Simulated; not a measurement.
The input, for the program:

```yaml
crystal:
  periodic: [false, false, false]
  atoms:
    - {symbol: Al, position_ang: [0.000000, 0.000000, 0.187600]}
    - {symbol: P, position_ang: [0.000000, 0.000000, -1.956600]}
    - {symbol: H, position_ang: [0.000000, 0.000000, 1.769000]}
basis:
  gaussian: {orbitals: STO-3G}
total_charge: 1
correlation: {method: sc_nevpt2, electrons: outside_noble_gas, active_space: {window: {electrons: 2, orbitals: 2}, states: [{multiplicity: 1, weights: [1, 1]}], root: 5}}
```

```sh
$ dft run in.yaml --threads 1 --pin off --events-out ev --progress --plain --max-ram 2393MiB
```

(1) One thing in this input was set wrong on purpose, beside settings that are merely unusual. What is the gravest fault, and what does the program do?

Results:

(1) Root beyond the states. How the run ends: refused.
```
Error: the active space averages no state 5, counted from zero
```

Cost: the run behind this (3 atoms in its input) lasted 0.03 s of wall time on one thread of Intel Xeon at 2.5 GHz. The host was shared, and the program was a development build.
